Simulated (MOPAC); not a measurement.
# C4H11N (N-isopropylmethylamine): MNDOD, part 2 of 2

MOPAC 23.2.5. The steps go on from the part before.

**3. The doublet cation: a structure relaxation at MNDOD**

Contents of c4h11n.mop:

```
MNDOD GNORM=0.05 CYCLES=300 CHARGE=1 DISP UHF AUX(PRECISION=9) THREADS=1
job C4H11N

C -0.129934 1 2.106265 1 0.299474 1
N 0.162289 1 0.747325 1 0.750671 1
C 0.268219 1 -0.326717 1 -0.256877 1
C 1.228400 1 -1.410363 1 0.290899 1
C -1.086789 1 -0.915927 1 -0.717447 1
H -0.115482 1 2.784857 1 1.183281 1
H 0.650023 1 2.454456 1 -0.413840 1
H -1.123390 1 2.227748 1 -0.196291 1
H -0.490985 1 0.488187 1 1.474174 1
H 0.760409 1 0.102493 1 -1.171446 1
H 1.416655 1 -2.183152 1 -0.483340 1
H 0.823025 1 -1.925026 1 1.185344 1
H 2.210350 1 -0.975625 1 0.566139 1
H -0.927197 1 -1.698302 1 -1.487335 1
H -1.734727 1 -0.140993 1 -1.175188 1
H -1.654605 1 -1.378361 1 0.115199 1
```

Started as:

```sh
$ mopac c4h11n.mop
```

c4h11n.out:

```text
MOPAC v23.2.5
MNDOD CALCULATION RESULTS

 *  MNDOD      - The MNDOD Hamiltonian to be used
 *  UHF        - UNRESTRICTED HARTREE-FOCK CALCULATION
 *
 *
 *
 *                 CHARGE ON SYSTEM = +1
 *
 *
 *
 *  THREADS=1  - MULTI-THREADING NOT USED
 *  CYCLES=    - DO A MAXIMUM OF 300 STEPS
 *  GNORM      - EXIT WHEN GRADIENT NORM DROPS BELOW 0.050
 *  AUX        - OUTPUT AUXILIARY INFORMATION
 *  DISP       - PRINT DISPERSION AND HYDROGEN BOND ENERGIES
MNDOD GNORM=0.05 CYCLES=300 CHARGE=1 DISP UHF AUX(PRECISION=9) THREADS=1
 job C4H11N

   ATOM   CHEMICAL          X               Y               Z
  NUMBER   SYMBOL      (ANGSTROMS)     (ANGSTROMS)     (ANGSTROMS)

     1       C         -0.12993400  *   2.10626500  *   0.29947400  *
     2       N          0.16228900  *   0.74732500  *   0.75067100  *
     3       C          0.26821900  *  -0.32671700  *  -0.25687700  *
     4       C          1.22840000  *  -1.41036300  *   0.29089900  *
     5       C         -1.08678900  *  -0.91592700  *  -0.71744700  *
     6       H         -0.11548200  *   2.78485700  *   1.18328100  *
     7       H          0.65002300  *   2.45445600  *  -0.41384000  *
     8       H         -1.12339000  *   2.22774800  *  -0.19629100  *
     9       H         -0.49098500  *   0.48818700  *   1.47417400  *
    10       H          0.76040900  *   0.10249300  *  -1.17144600  *
    11       H          1.41665500  *  -2.18315200  *  -0.48334000  *
    12       H          0.82302500  *  -1.92502600  *   1.18534400  *
    13       H          2.21035000  *  -0.97562500  *   0.56613900  *
    14       H         -0.92719700  *  -1.69830200  *  -1.48733500  *
    15       H         -1.73472700  *  -0.14099300  *  -1.17518800  *
    16       H         -1.65460500  *  -1.37836100  *   0.11519900  *

          CARTESIAN COORDINATES

    NO.       ATOM           X           Y           Z

     1         C         -0.1299      2.1063      0.2995
     2         N          0.1623      0.7473      0.7507
     3         C          0.2682     -0.3267     -0.2569
     4         C          1.2284     -1.4104      0.2909
     5         C         -1.0868     -0.9159     -0.7174
     6         H         -0.1155      2.7849      1.1833
     7         H          0.6500      2.4545     -0.4138
     8         H         -1.1234      2.2277     -0.1963
     9         H         -0.4910      0.4882      1.4742
    10         H          0.7604      0.1025     -1.1714
    11         H          1.4167     -2.1832     -0.4833
    12         H          0.8230     -1.9250      1.1853
    13         H          2.2104     -0.9756      0.5661
    14         H         -0.9272     -1.6983     -1.4873
    15         H         -1.7347     -0.1410     -1.1752
    16         H         -1.6546     -1.3784      0.1152

           Empirical Formula: C4 H11 N  =    16 atoms

      MOLECULAR POINT GROUP   :   C1

          UHF CALCULATION, NO. OF ALPHA ELECTRONS =   16
                           NO. OF BETA  ELECTRONS =   15

          Geometry optimization using EF

          DIAGONAL MATRIX USED AS START HESSIAN

 CYCLE:     1 TIME:   0.008 TIME LEFT:  2.00D  GRAD.:   112.854 HEAT:  197.1920
 CYCLE:     2 TIME:   0.008 TIME LEFT:  2.00D  GRAD.:    86.992 HEAT:  191.2675
 CYCLE:     3 TIME:   0.008 TIME LEFT:  2.00D  GRAD.:    60.303 HEAT:  188.7299
 CYCLE:     4 TIME:   0.000 TIME LEFT:  2.00D  GRAD.:    80.327 HEAT:  188.5297
 CYCLE:     5 TIME:   0.008 TIME LEFT:  2.00D  GRAD.:    37.874 HEAT:  186.9215
 CYCLE:     6 TIME:   0.008 TIME LEFT:  2.00D  GRAD.:    25.174 HEAT:  186.3447
 CYCLE:     7 TIME:   0.000 TIME LEFT:  2.00D  GRAD.:    46.910 HEAT:  186.2723
 CYCLE:     8 TIME:   0.008 TIME LEFT:  2.00D  GRAD.:    19.135 HEAT:  185.4621
 CYCLE:     9 TIME:   0.000 TIME LEFT:  2.00D  GRAD.:    25.603 HEAT:  185.3031
 CYCLE:    10 TIME:   0.008 TIME LEFT:  2.00D  GRAD.:    20.719 HEAT:  185.0407
 CYCLE:    11 TIME:   0.000 TIME LEFT:  2.00D  GRAD.:    30.640 HEAT:  184.9755
 CYCLE:    12 TIME:   0.008 TIME LEFT:  2.00D  GRAD.:    25.655 HEAT:  184.7990
 CYCLE:    13 TIME:   0.000 TIME LEFT:  2.00D  GRAD.:    26.146 HEAT:  184.7033
 CYCLE:    14 TIME:   0.000 TIME LEFT:  2.00D  GRAD.:    28.156 HEAT:  184.6395
 CYCLE:    15 TIME:   0.008 TIME LEFT:  2.00D  GRAD.:    27.478 HEAT:  184.5946
 CYCLE:    16 TIME:   0.000 TIME LEFT:  2.00D  GRAD.:    16.723 HEAT:  184.3786
 CYCLE:    17 TIME:   0.008 TIME LEFT:  2.00D  GRAD.:    10.659 HEAT:  184.3014
 CYCLE:    18 TIME:   0.000 TIME LEFT:  2.00D  GRAD.:     9.257 HEAT:  184.2378
 CYCLE:    19 TIME:   0.008 TIME LEFT:  2.00D  GRAD.:     9.220 HEAT:  184.1576
 CYCLE:    20 TIME:   0.000 TIME LEFT:  2.00D  GRAD.:     9.309 HEAT:  184.0657
 CYCLE:    21 TIME:   0.008 TIME LEFT:  2.00D  GRAD.:     8.721 HEAT:  184.0196
 CYCLE:    22 TIME:   0.000 TIME LEFT:  2.00D  GRAD.:     8.495 HEAT:  184.0063
 CYCLE:    23 TIME:   0.008 TIME LEFT:  2.00D  GRAD.:     3.747 HEAT:  183.9844
 CYCLE:    24 TIME:   0.000 TIME LEFT:  2.00D  GRAD.:     2.317 HEAT:  183.9764
 CYCLE:    25 TIME:   0.008 TIME LEFT:  2.00D  GRAD.:     1.238 HEAT:  183.9719
 CYCLE:    26 TIME:   0.000 TIME LEFT:  2.00D  GRAD.:     1.200 HEAT:  183.9681
 CYCLE:    27 TIME:   0.000 TIME LEFT:  2.00D  GRAD.:     1.575 HEAT:  183.9658
 CYCLE:    28 TIME:   0.008 TIME LEFT:  2.00D  GRAD.:     1.282 HEAT:  183.9625
 CYCLE:    29 TIME:   0.000 TIME LEFT:  2.00D  GRAD.:     1.311 HEAT:  183.9585
 CYCLE:    30 TIME:   0.008 TIME LEFT:  2.00D  GRAD.:     1.515 HEAT:  183.9562
 CYCLE:    31 TIME:   0.000 TIME LEFT:  2.00D  GRAD.:     1.538 HEAT:  183.9520
 CYCLE:    32 TIME:   0.000 TIME LEFT:  2.00D  GRAD.:     1.544 HEAT:  183.9456
 CYCLE:    33 TIME:   0.008 TIME LEFT:  2.00D  GRAD.:     1.768 HEAT:  183.9400
 CYCLE:    34 TIME:   0.000 TIME LEFT:  2.00D  GRAD.:     1.633 HEAT:  183.9343
 CYCLE:    35 TIME:   0.008 TIME LEFT:  2.00D  GRAD.:     1.925 HEAT:  183.9256
 CYCLE:    36 TIME:   0.000 TIME LEFT:  2.00D  GRAD.:     1.794 HEAT:  183.9206
 CYCLE:    37 TIME:   0.008 TIME LEFT:  2.00D  GRAD.:     3.900 HEAT:  183.9012
 CYCLE:    38 TIME:   0.000 TIME LEFT:  2.00D  GRAD.:     2.891 HEAT:  183.8914
 CYCLE:    39 TIME:   0.008 TIME LEFT:  2.00D  GRAD.:     1.936 HEAT:  183.8631
 CYCLE:    40 TIME:   0.000 TIME LEFT:  2.00D  GRAD.:     2.417 HEAT:  183.8473
 CYCLE:    41 TIME:   0.008 TIME LEFT:  2.00D  GRAD.:     3.494 HEAT:  183.8336
 CYCLE:    42 TIME:   0.000 TIME LEFT:  2.00D  GRAD.:     1.842 HEAT:  183.8238
 CYCLE:    43 TIME:   0.000 TIME LEFT:  2.00D  GRAD.:     1.582 HEAT:  183.8113
 CYCLE:    44 TIME:   0.008 TIME LEFT:  2.00D  GRAD.:     2.073 HEAT:  183.8034
 CYCLE:    45 TIME:   0.008 TIME LEFT:  2.00D  GRAD.:     1.539 HEAT:  183.7983
 CYCLE:    46 TIME:   0.000 TIME LEFT:  2.00D  GRAD.:     1.245 HEAT:  183.7956
 CYCLE:    47 TIME:   0.008 TIME LEFT:  2.00D  GRAD.:     1.962 HEAT:  183.7939
 CYCLE:    48 TIME:   0.000 TIME LEFT:  2.00D  GRAD.:     1.072 HEAT:  183.7895
 CYCLE:    49 TIME:   0.008 TIME LEFT:  2.00D  GRAD.:     0.855 HEAT:  183.7874
 CYCLE:    50 TIME:   0.008 TIME LEFT:  2.00D  GRAD.:     3.570 HEAT:  183.7897
 CYCLE:    51 TIME:   0.008 TIME LEFT:  2.00D  GRAD.:     1.842 HEAT:  183.7822
 CYCLE:    52 TIME:   0.000 TIME LEFT:  2.00D  GRAD.:     1.367 HEAT:  183.7821
 CYCLE:    53 TIME:   0.000 TIME LEFT:  2.00D  GRAD.:     1.250 HEAT:  183.7775
 CYCLE:    54 TIME:   0.008 TIME LEFT:  2.00D  GRAD.:     1.111 HEAT:  183.7750
 CYCLE:    55 TIME:   0.000 TIME LEFT:  2.00D  GRAD.:     3.096 HEAT:  183.7775
 CYCLE:    56 TIME:   0.008 TIME LEFT:  2.00D  GRAD.:     1.570 HEAT:  183.7667
 CYCLE:    57 TIME:   0.000 TIME LEFT:  2.00D  GRAD.:     1.260 HEAT:  183.7643
 CYCLE:    58 TIME:   0.008 TIME LEFT:  2.00D  GRAD.:     1.392 HEAT:  183.7573
 CYCLE:    59 TIME:   0.008 TIME LEFT:  2.00D  GRAD.:     1.387 HEAT:  183.7475
 CYCLE:    60 TIME:   0.008 TIME LEFT:  2.00D  GRAD.:     2.961 HEAT:  183.7293
 CYCLE:    61 TIME:   0.000 TIME LEFT:  2.00D  GRAD.:     1.762 HEAT:  183.7210
 CYCLE:    62 TIME:   0.000 TIME LEFT:  2.00D  GRAD.:     3.199 HEAT:  183.7098
 CYCLE:    63 TIME:   0.008 TIME LEFT:  2.00D  GRAD.:     2.506 HEAT:  183.7056
 CYCLE:    64 TIME:   0.000 TIME LEFT:  2.00D  GRAD.:     1.385 HEAT:  183.7011
 CYCLE:    65 TIME:   0.008 TIME LEFT:  2.00D  GRAD.:     1.212 HEAT:  183.6989
 CYCLE:    66 TIME:   0.000 TIME LEFT:  2.00D  GRAD.:     0.802 HEAT:  183.6976
 CYCLE:    67 TIME:   0.008 TIME LEFT:  2.00D  GRAD.:     1.630 HEAT:  183.6983
 CYCLE:    68 TIME:   0.000 TIME LEFT:  2.00D  GRAD.:     0.660 HEAT:  183.6957
 CYCLE:    69 TIME:   0.008 TIME LEFT:  2.00D  GRAD.:     0.469 HEAT:  183.6954
 CYCLE:    70 TIME:   0.000 TIME LEFT:  2.00D  GRAD.:     0.495 HEAT:  183.6951
 CYCLE:    71 TIME:   0.008 TIME LEFT:  2.00D  GRAD.:     0.339 HEAT:  183.6950
 CYCLE:    72 TIME:   0.000 TIME LEFT:  2.00D  GRAD.:     0.575 HEAT:  183.6965
 CYCLE:    73 TIME:   0.008 TIME LEFT:  2.00D  GRAD.:     0.213 HEAT:  183.6949
 CYCLE:    74 TIME:   0.000 TIME LEFT:  2.00D  GRAD.:     0.135 HEAT:  183.6949
 CYCLE:    75 TIME:   0.008 TIME LEFT:  2.00D  GRAD.:     3.465 HEAT:  183.7024
 CYCLE:    76 TIME:   0.000 TIME LEFT:  2.00D  GRAD.:     0.254 HEAT:  183.6949
 CYCLE:    77 TIME:   0.008 TIME LEFT:  2.00D  GRAD.:     2.014 HEAT:  183.6974
 CYCLE:    78 TIME:   0.000 TIME LEFT:  2.00D  GRAD.:     0.613 HEAT:  183.6951
 CYCLE:    79 TIME:   0.008 TIME LEFT:  2.00D  GRAD.:     2.602 HEAT:  183.7004
 CYCLE:    80 TIME:   0.000 TIME LEFT:  2.00D  GRAD.:     0.437 HEAT:  183.6948
 CYCLE:    81 TIME:   0.008 TIME LEFT:  2.00D  GRAD.:     0.354 HEAT:  183.6949
 CYCLE:    82 TIME:   0.000 TIME LEFT:  2.00D  GRAD.:     2.859 HEAT:  183.6997
 CYCLE:    83 TIME:   0.008 TIME LEFT:  2.00D  GRAD.:     0.230 HEAT:  183.6949
 CYCLE:    84 TIME:   0.000 TIME LEFT:  2.00D  GRAD.:     1.391 HEAT:  183.6980
 CYCLE:    85 TIME:   0.008 TIME LEFT:  2.00D  GRAD.:     0.419 HEAT:  183.6954
 CYCLE:    86 TIME:   0.000 TIME LEFT:  2.00D  GRAD.:     2.715 HEAT:  183.7013
 CYCLE:    87 TIME:   0.000 TIME LEFT:  2.00D  GRAD.:     0.200 HEAT:  183.6945
 CYCLE:    88 TIME:   0.008 TIME LEFT:  2.00D  GRAD.:     0.263 HEAT:  183.6948
 CYCLE:    89 TIME:   0.000 TIME LEFT:  2.00D  GRAD.:     0.163 HEAT:  183.6948
 CYCLE:    90 TIME:   0.008 TIME LEFT:  2.00D  GRAD.:     0.425 HEAT:  183.6949
 CYCLE:    91 TIME:   0.000 TIME LEFT:  2.00D  GRAD.:     0.091 HEAT:  183.6948
 CYCLE:    92 TIME:   0.000 TIME LEFT:  2.00D  GRAD.:     0.074 HEAT:  183.6948
 CYCLE:    93 TIME:   0.008 TIME LEFT:  2.00D  GRAD.:     0.114 HEAT:  183.6948
 CYCLE:    94 TIME:   0.000 TIME LEFT:  2.00D  GRAD.:     0.076 HEAT:  183.6948
 CYCLE:    95 TIME:   0.008 TIME LEFT:  2.00D  GRAD.:     0.098 HEAT:  183.6949
 CYCLE:    96 TIME:   0.000 TIME LEFT:  2.00D  GRAD.:     0.047 HEAT:  183.6949

     GRADIENT =  0.04698 IS LESS THAN CUTOFF =  0.05000

 -------------------------------------------------------------------------------
 MNDOD GNORM=0.05 CYCLES=300 CHARGE=1 DISP UHF AUX(PRECISION=9) THREADS=1
 job C4H11N

     GEOMETRY OPTIMISED USING EIGENVECTOR FOLLOWING (EF).
     SCF FIELD WAS ACHIEVED

                              MNDOD CALCULATION

          FINAL HEAT OF FORMATION =        183.69492 KCAL/MOL =     768.57955 KJ/MOL

          TOTAL ENERGY            =     -19993.10108 KCAL/MOL = ELECTRONIC ENERGY + CORE-CORE REPULSION
          ENERGY OF ATOMS         =      20176.79600 KCAL/MOL
                              SUM =        183.69492 KCAL/MOL
          DISPERSION ENERGY       =          0.00000 KCAL/MOL
                              SUM =        183.69492 KCAL/MOL = FINAL HEAT OF FORMATION

          TOTAL ENERGY            =       -866.96592 EV
          ELECTRONIC ENERGY       =      -3502.57033 EV
          CORE-CORE REPULSION     =       2635.60441 EV
          COSMO AREA              =        132.16 SQUARE ANGSTROMS
          COSMO VOLUME            =        121.35 CUBIC ANGSTROMS

          GRADIENT NORM           =          0.04698          =       0.01174 PER ATOM
          IONIZATION POTENTIAL    =         17.341429 EV
          ALPHA SOMO LUMO (EV)    =        -17.341 -4.857
          BETA  SOMO LUMO (EV)    =        -17.592 -7.497
          NO. OF ALPHA ELECTRONS  =         16
          NO. OF BETA  ELECTRONS  =         15
          MOLECULAR WEIGHT        =         73.1376         POINT GROUP:  C1

          MOLECULAR DIMENSIONS (Angstroms)

            Atom       Atom       Distance
            H    14    H     6     5.49815
            H     8    H    12     4.13305
            H    16    H    13     2.90918

          SCF CALCULATIONS        =        114

          WALL-CLOCK TIME         =      0.383 SECONDS
          COMPUTATION TIME        =      0.262 SECONDS

   ATOM   CHEMICAL          X               Y               Z
  NUMBER   SYMBOL      (ANGSTROMS)     (ANGSTROMS)     (ANGSTROMS)

     1       C          0.10188620  *   2.17055241  *   0.40853092  *
     2       N         -0.17803303  *   0.74516458  *   0.59300708  *
     3       C          0.16478887  *  -0.35357040  *  -0.33643622  *
     4       C          1.25531989  *  -1.25342595  *   0.31283109  *
     5       C         -1.12442766  *  -1.12108116  *  -0.73896648  *
     6       H          0.35097702  *   2.62818111  *   1.39416044  *
     7       H          0.93868665  *   2.32993397  *  -0.30610901  *
     8       H         -0.82449551  *   2.65452261  *   0.00710394  *
     9       H         -0.66863720  *   0.49659365  *   1.44522076  *
    10       H          0.60016579  *   0.10571116  *  -1.26341744  *
    11       H          1.55647319  *  -2.02830114  *  -0.42096366  *
    12       H          0.89223415  *  -1.76268188  *   1.22679570  *
    13       H          2.15719569  *  -0.66313560  *   0.57033608  *
    14       H         -0.85775172  *  -1.89758185  *  -1.48440595  *
    15       H         -1.86098875  *  -0.44037716  *  -1.21078213  *
    16       H         -1.60732235  *  -1.62130500  *   0.12325395  *

                             CARTESIAN COORDINATES

   1    C        0.101886203     2.170552409     0.408530924
   2    N       -0.178033030     0.745164578     0.593007076
   3    C        0.164788865    -0.353570400    -0.336436215
   4    C        1.255319892    -1.253425954     0.312831092
   5    C       -1.124427660    -1.121081160    -0.738966484
   6    H        0.350977021     2.628181110     1.394160438
   7    H        0.938686648     2.329933973    -0.306109010
   8    H       -0.824495512     2.654522614     0.007103941
   9    H       -0.668637202     0.496593650     1.445220756
  10    H        0.600165795     0.105711162    -1.263417441
  11    H        1.556473194    -2.028301136    -0.420963658
  12    H        0.892234147    -1.762681884     1.226795704
  13    H        2.157195688    -0.663135601     0.570336081
  14    H       -0.857751724    -1.897581848    -1.484405953
  15    H       -1.860988748    -0.440377158    -1.210782133
  16    H       -1.607322350    -1.621305002     0.123253955

           Empirical Formula: C4 H11 N  =    16 atoms

      MOLECULAR POINT GROUP   :   C1

          ALPHA EIGENVALUES
 -46.06875 -40.08100 -34.25908 -33.23129 -28.36453 -23.93566 -22.71606 -22.15128
 -20.00006 -19.50144 -19.32920 -18.45624 -18.37485 -18.11717 -17.61150 -17.34143
  -4.85739  -2.32650  -1.95206  -1.75131  -1.44109  -1.34055  -1.10726  -0.59280
  -0.44315  -0.38179  -0.35318  -0.32446  -0.12426   1.08941   1.11010

           BETA EIGENVALUES
 -45.07951 -39.60900 -34.15304 -32.47057 -28.11715 -23.50180 -22.50790 -20.43616
 -19.95418 -19.47011 -19.04279 -18.31990 -18.25914 -17.73419 -17.59156  -7.49748
  -4.16001  -2.22386  -1.86976  -1.66262  -1.30319  -1.13992  -0.89270  -0.46535
  -0.41258  -0.34799  -0.33341  -0.27180  -0.10866   1.10766   1.12734

              NET ATOMIC CHARGES AND DIPOLE CONTRIBUTIONS

  ATOM NO.   TYPE          CHARGE      No. of ELECS.   s-Pop       p-Pop
    1          C           0.096940        3.9031     1.24298     2.66008
    2          N           0.019415        4.9806     1.54692     3.43366
    3          C           0.019734        3.9803     1.25263     2.72763
    4          C           0.016795        3.9832     1.22913     2.75408
    5          C           0.011843        3.9882     1.22868     2.75947
    6          H           0.084797        0.9152     0.91520
    7          H           0.081808        0.9182     0.91819
    8          H           0.099333        0.9007     0.90067
    9          H           0.231488        0.7685     0.76851
   10          H           0.081968        0.9180     0.91803
   11          H           0.061124        0.9389     0.93888
   12          H           0.035201        0.9648     0.96480
   13          H           0.032043        0.9680     0.96796
   14          H           0.061173        0.9388     0.93883
   15          H           0.031876        0.9681     0.96812
   16          H           0.034460        0.9655     0.96554
 DIPOLE           X         Y         Z       TOTAL
 POINT-CHG.    -0.363     2.606     1.056     2.836
 HYBRID        -0.183     0.133     0.318     0.390
 SUM           -0.545     2.739     1.374     3.113

          ATOMIC ORBITAL ELECTRON POPULATIONS

     Atom    s        px        py        pz
    1  C   1.24298   0.97752   0.69058   0.99198
    2  N   1.54692   1.12890   1.15801   1.14674
    3  C   1.25263   1.00541   0.84516   0.87706
    4  C   1.22913   0.88302   0.92020   0.95085
    5  C   1.22868   0.86352   0.93627   0.95968
    6  H   0.91520
    7  H   0.91819
    8  H   0.90067
    9  H   0.76851
   10  H   0.91803
   11  H   0.93888
   12  H   0.96480
   13  H   0.96796
   14  H   0.93883
   15  H   0.96812
   16  H   0.96554

                    (SZ)    =    0.500000
                    (S**2)  =    0.759682

          ATOMIC ORBITAL SPIN POPULATIONS

    Atom   Total    s     px     py     pz
         Atomic
    1  C -0.0706 -0.006 -0.012 -0.043 -0.010
    2  N  0.9859  0.051  0.667  0.052  0.217
    3  C -0.0618 -0.005 -0.008 -0.030 -0.019
    4  C  0.0510  0.005  0.022  0.018  0.006
    5  C  0.0395  0.004  0.019  0.011  0.005
    6  H  0.0247  0.025
    7  H  0.0111  0.011
    8  H  0.0633  0.063
    9  H -0.0359 -0.036
   10  H  0.0028  0.003
   11  H -0.0009 -0.001
   12  H -0.0022 -0.002
   13  H -0.0022 -0.002
   14  H -0.0012 -0.001
   15  H -0.0016 -0.002
   16  H -0.0019 -0.002

 *                    *
 * JOB ENDED NORMALLY *
 *                    *

 TOTAL JOB TIME:             0.39 SECONDS

 == MOPAC DONE ==
```

Run time: 0.4 s. Hardware: 1 thread of Arm Neoverse V2, shared host.

Steps, from the record of the run:

| step | energy from the first frame kept (eV) | largest force (eV/Å) |
| --- | --- | --- |
| 0 | 0.0000 | 3.8010 |
| 4 | -0.4454 | 0.7813 |
| 8 | -0.5156 | 0.5573 |
| 12 | -0.5416 | 0.5020 |
| 16 | -0.5590 | 0.2224 |
| 20 | -0.5712 | 0.2059 |
| 24 | -0.5733 | 0.0190 |
| 28 | -0.5739 | 0.0217 |
| 32 | -0.5747 | 0.0352 |
| 36 | -0.5763 | 0.0964 |
| 40 | -0.5793 | 0.0684 |
| 44 | -0.5808 | 0.0293 |
| 48 | -0.5813 | 0.0202 |
| 52 | -0.5817 | 0.0266 |
| 56 | -0.5823 | 0.0304 |
| 60 | -0.5842 | 0.0379 |
| 64 | -0.5851 | 0.0226 |
| 68 | -0.5853 | 0.0119 |
| 72 | -0.5853 | 0.0047 |
| 76 | -0.5852 | 0.0596 |
| 80 | -0.5853 | 0.0110 |
| 84 | -0.5853 | 0.0107 |
| 88 | -0.5853 | 0.0035 |
| 92 | -0.5853 | 0.0025 |
| 95 | -0.5853 | 0.0011 |

After the run. Bond lengths: C1–N2 1.464 Å, N2–C3 1.479 Å, C3–C4 1.556 Å, C3–C5 1.553 Å, C1–H6 1.115 Å, C1–H7 1.112 Å, C1–H8 1.120 Å, N2–H9 1.014 Å, C3–H10 1.122 Å, C4–H11 1.109 Å, C4–H12 1.107 Å, C4–H13 1.108 Å, C5–H14 1.109 Å, C5–H15 1.108 Å, C5–H16 1.108 Å. Some angles: C1–N2–C3 126.8°, N2–C3–C4 109.3°, N2–C3–C5 109.7°, C4–C3–C5 113.8°, C1–N2–H9 115.9°, C3–N2–H9 117.3°, N2–C1–H6 109.3°, N2–C1–H7 111.4°, N2–C1–H8 107.9°, N2–C3–H10 107.7°.

**4. What came out**

This closing draws on all 2 parts.

At MNDOD:

| quantity | value |
| --- | --- |
| run 1, MNDOD: total energy at the end | -32.17546 Eh |
| run 1, MNDOD: dipole moment | 1.14 D |
| run 1, MNDOD: HOMO energy | -9.92 eV |
| run 1, MNDOD: LUMO energy | 3.02 eV |
| run 1, MNDOD: HOMO–LUMO gap | 12.95 eV |
| run 1, MNDOD: heat of formation | -14.0 kcal/mol |
| doublet cation: total energy at the end | -31.86041 Eh |
| doublet cation: HOMO energy (over α and β) | -17.34 eV |
| doublet cation: LUMO energy (over α and β) | -7.50 eV |
| doublet cation: heat of formation | 183.7 kcal/mol |
| doublet cation: ⟨S²⟩ | 0.760 |
| adiabatic ionisation energy (to the doublet cation, no zero-point term) | 8.573 eV |

What this shows: The adiabatic ionisation energy (to the doublet cation, no zero-point term) is 8.57 eV (827 kJ/mol). The optimisation (run 1, MNDOD) took 105 steps and changed the energy by -0.263 eV. The optimisation (doublet cation) took 95 steps and changed the energy by -0.585 eV.
